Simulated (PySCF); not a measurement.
# One shape, several levels: BCl (SMILES [B]Cl)

Wanted: a comparison of 6 runs (SVWN5/STO-6G, UPBE0/STO-6G, r2SCAN/STO-6G, CCSDT/STO-6G, CCSD(T)/STO-6G, UCCSD(T)/STO-6G) of BCl. Input form: a Python script.

The calculation is run with PySCF 2.14.0.

17 further runs of the same task are left out: 7 that didn't finish, 10 set aside as unsound or not needed.

## (1) The molecule

BCl has 2 atoms, charge 0, and is taken as a singlet. As SMILES, `[B]Cl`. The B1–Cl2 distance was set to 2.061 Å, away from the relaxed value.

Bond lengths: B1–Cl2 2.061 Å.

## (2) The energy at SVWN5/STO-6G (run 1)

Contents of input.py:

```python
from pyscf import gto, dft

mol = gto.Mole()
mol.atom = '''
B        0.000000       0.000000      -0.413210
Cl       0.000000       0.000000       1.648190
'''
mol.max_memory = 1860
mol.verbose = 4
mol.basis = 'sto-6g'
mol.build()

mf = dft.RKS(mol)
mf.xc = 'svwn'
mf.grids.level = 5
mf.conv_tol = 1e-10
mf.kernel()
if not mf.converged:
    mf = mf.newton().run(mf.mo_coeff, mf.mo_occ)

etot = mf.e_tot
print(f'total energy: {etot:.8f} hartree')
```

Started as:

```bash
$ OMP_NUM_THREADS=1 python input.py
```

What it wrote:

```text
PySCF version 2.14.0

[INPUT] num. atoms = 2
[INPUT] num. electrons = 22
[INPUT] charge = 0
[INPUT] spin (= nelec alpha-beta = 2S) = 0
[INPUT] symmetry False subgroup None
[INPUT] Mole.unit = angstrom
[INPUT] Symbol           X                Y                Z      unit          X                Y                Z       unit  Magmom
[INPUT]  1 B      0.000000000000   0.000000000000  -0.413210000000 AA    0.000000000000   0.000000000000  -0.780853731932 Bohr   0.0
[INPUT]  2 Cl     0.000000000000   0.000000000000   1.648190000000 AA    0.000000000000   0.000000000000   3.114627701247 Bohr   0.0

nuclear repulsion = 21.82015277394
number of shells = 8
number of NR pGTOs = 84
number of NR cGTOs = 14
basis = sto-6g
ecp = {}

[... 53 lines left out ...]
converged SCF energy = -481.434564302346
total energy: -481.43456430 hartree
```

Run time: 1.2 s. Hardware: 1 thread of Arm Neoverse V2, shared host; peak memory 0.13 GiB.

## (3) The energy at UPBE0/STO-6G (run 2)

Contents of job.py:

```python
from pyscf import gto, dft

mol = gto.Mole()
mol.atom = 'B -0.000000 -0.000000 -0.413210; Cl 0.000000 0.000000 1.648190'
mol.max_memory = 1860
mol.verbose = 3
mol.spin = 0
mol.basis = 'sto-6g'
mol.build()

ks = dft.UKS(mol)
ks.xc = 'pbe0'
ks.grids.level = 5
ks.conv_tol = 1e-10
ks.kernel()
if not ks.converged:
    ks = ks.newton().run(ks.mo_coeff, ks.mo_occ)
for _ in range(3):
    mo, _, stable, _ = ks.stability(return_status=True)
    if stable:
        break
    ks.kernel(ks.make_rdm1(mo, ks.mo_occ))

energy = ks.e_tot
print('E(%s) = %.9f' % ('PBE0', energy))
```

Started as:

```bash
$ OMP_NUM_THREADS=1 python job.py
```

What it wrote:

```text
converged SCF energy = -483.097985322961  <S^2> = 2.5668356e-12  2S+1 = 1
<class 'pyscf.dft.uks.UKS'> wavefunction is stable in the internal stability analysis
E(PBE0) = -483.097985323
```

Run time: 4.5 s. Hardware: 1 thread of Arm Neoverse V2, shared host; peak memory 0.29 GiB.

Runs 3 to 5 aren't shown in full; the table further down has their settings and results.

## (4) The energy at UCCSD(T)/STO-6G (run 6)

Contents of job.py:

```python
from pyscf import gto, cc

mol = gto.M(
    atom=[
    ('B', (-0.000000, -0.000000, -0.413210)),
    ('Cl', (0.000000, 0.000000, 1.648190)),
],
    verbose=4,
    basis='sto-6g',
    max_memory=1860,
)

mf = mol.UHF()
mf.conv_tol = 1e-10
mf.kernel()
if not mf.converged:
    mf = mf.newton().run(mf.mo_coeff, mf.mo_occ)
for _ in range(3):
    mo, _, stable, _ = mf.stability(return_status=True)
    if stable:
        break
    mf.kernel(mf.make_rdm1(mo, mf.mo_occ))

mycc = cc.CCSD(mf, frozen=6)
mycc.kernel()
e_t = mycc.ccsd_t()
e_tot = mycc.e_tot + e_t
print('E = %.10f Eh' % e_tot)
```

Started as:

```bash
$ OMP_NUM_THREADS=1 python job.py
```

What it wrote:

```text
PySCF version 2.14.0

[INPUT] num. atoms = 2
[INPUT] num. electrons = 22
[INPUT] charge = 0
[INPUT] spin (= nelec alpha-beta = 2S) = 0
[INPUT] symmetry False subgroup None
[INPUT] Mole.unit = angstrom
[INPUT] Symbol           X                Y                Z      unit          X                Y                Z       unit  Magmom
[INPUT]  1 B      0.000000000000   0.000000000000  -0.413210000000 AA    0.000000000000   0.000000000000  -0.780853731932 Bohr   0.0
[INPUT]  2 Cl     0.000000000000   0.000000000000   1.648190000000 AA    0.000000000000   0.000000000000   3.114627701247 Bohr   0.0

nuclear repulsion = 21.82015277394
number of shells = 8
number of NR pGTOs = 84
number of NR cGTOs = 14
basis = sto-6g
ecp = {}

[... 65 lines left out ...]
converged SCF energy = -482.481993643051  <S^2> = 1.2967405e-13  2S+1 = 1
[... 64 lines left out ...]
converged SCF energy = -482.485270046512  <S^2> = 0.30959059  2S+1 = 1.4961158
[... 14 lines left out ...]
Init t2, MP2 energy = -0.031688722606987
[... 17 lines left out ...]
UCCSD converged
[... 2 lines left out ...]
E = -482.5519807086 Eh
```

Run time: 0.9 s. Hardware: 1 thread of Arm Neoverse V2, shared host; peak memory 0.12 GiB.

## (5) The series

| run | level | follow instability | integration grid | energy (Eh) | dipole moment (D) of the reference | HOMO energy (eV) | LUMO energy (eV) | wall time |
| --- | --- | --- | --- | --- | --- | --- | --- | --- |
| 1 | SVWN5/STO-6G | – | 5 | -481.434564 | 1.52 | -4.46 | -0.90 | 1.2 s |
| 2 | UPBE0/STO-6G | yes | 5 | -483.097985 | 1.92 | -5.97 | 0.26 | 4.5 s |
| 3 | r2SCAN/STO-6G | – | 5 | -483.253540 | 1.72 | -4.92 | -0.62 | 1.8 s |
| 4 | CCSDT/STO-6G | – | – | -482.552459 | 2.58 | -8.89 | 5.03 | 0.85 s |
| 5 | CCSD(T)/STO-6G | – | – | -482.552047 | 2.58 | -8.89 | 5.03 | 0.72 s |
| 6 | UCCSD(T)/STO-6G | yes | – | -482.551981 | 2.80 | -9.17 | 5.16 | 0.9 s |

## (6) What came out

| quantity | value |
| --- | --- |
| run 6: total energy | -482.55198 Eh |
| run 6: dipole moment (Hartree–Fock density) | 2.80 D |
| run 6: HOMO energy (Hartree–Fock orbitals) | -9.17 eV |
| run 6: LUMO energy (Hartree–Fock orbitals) | 5.16 eV |
| run 6: HOMO–LUMO gap (Hartree–Fock orbitals) | 14.33 eV |
| run 6: correlation energy (6 core orbitals frozen) | -66.7 mEh |
| run 6: (T) correction | -2.75 mEh |
| run 6: ⟨S²⟩ of the reference determinant | 0.310 |
| run 6: T1 diagnostic | 0.080 |

What this shows: Over runs 1, 2, 3 the dipole moment (its size) runs from 1.52 D (SVWN5/STO-6G) to 1.92 D (UPBE0/STO-6G). Over runs 1, 2, 3 the HOMO–LUMO gap runs from 3.57 eV (SVWN5/STO-6G) to 6.23 eV (UPBE0/STO-6G). Totals of different functionals can't be ranked against each other. In runs 1, 2, 3, 4, 5, 6 the basis is minimal, so the values are rough. Spin contamination of the reference: run 6 ⟨S²⟩ = 0.31. All runs together took 10 s, the longest 4.5 s.
